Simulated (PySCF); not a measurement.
Molecule: SMILES C(/C(C)C)=C\F, C5H9F.

Mapped SMILES: `[CH3:1][CH:2]([CH3:3])/[CH:4]=[CH:5]/[F:6]`; H(Xn) means a hydrogen on atom n.

Geometry PBE0-D3(BJ)/def2-SVP throughout; GIAO in PySCF 2.14, gas phase, one conformer, non-relativistic; equivalent atoms averaged; functional PBE0.

**Question.** How do the shifts δ (against TMS, CFCl3 at the same level) depend on the basis set? (ppm; last column core-seconds on shared hosts with different chips, so compare them loosely)

**Answer.** 
| basis set | functions | C5 | C4 | C2 | C1/C3 | F6 | H(C5) | H(C4) | H(C2) | H(C1)/H(C3) | core-s |
| --- | --- | --- | --- | --- | --- | --- | --- | --- | --- | --- | --- |
| STO-3G | 39 | 120.8 | 97.5 | 32.3 | 23.2 | -19.8 | 5.41 | 4.42 | 1.50 | 0.77 | 3 |
| 6-31G | 72 | 145.5 | 118.2 | 28.2 | 24.9 | -128.4 | 6.88 | 5.45 | 2.20 | 1.22 | 5.9 |
| 6-31G* | 102 | 142.8 | 112.2 | 27.3 | 24.0 | -114.6 | 6.56 | 5.08 | 2.19 | 1.06 | 8.7 |
| def2-SVP | 129 | 146.6 | 117.4 | 27.1 | 24.4 | -100.6 | 6.35 | 5.07 | 1.85 | 0.92 | 11 |
| pcSseg-1 | 147 | 156.2 | 125.1 | 29.4 | 25.8 | -121.9 | 6.69 | 5.29 | 1.87 | 1.04 | 13 |
| 6-311+G(2d,p) | 216 | 153.7 | 124.0 | 29.8 | 24.6 | -135.5 | 6.75 | 5.25 | 2.06 | 0.94 | 25 |
| def2-TZVP | 240 | 155.1 | 124.6 | 30.7 | 25.4 | -129.1 | 6.75 | 5.25 | 2.16 | 0.97 | 30 |

**Question.** Which nucleus moves most, in ppm?

**Answer.** F6 (vinylic fluorine): from -135.5 ppm with 6-311+G(2d,p) to -19.8 ppm with STO-3G. The smallest spread is 0.46 ppm, at H(C1)/H(C3). Proton shifts span only some 12 ppm, so a few tenths of a ppm matter as much there as several ppm in carbon.

**Question.** Taking the largest basis, def2-TZVP (240 functions), as the yardstick, rank the others by their worst heavy-atom deviation.

**Answer.** 6-311+G(2d,p) 6.4 ppm (216 functions), pcSseg-1 7.3 ppm (147 functions), 6-31G 9.6 ppm (72 functions), 6-31G* 14.5 ppm (102 functions), def2-SVP 28.5 ppm (129 functions), STO-3G 109.3 ppm (39 functions).

A small basis that lands close on one nucleus may do so by chance; judge by the trend and by all nuclei.
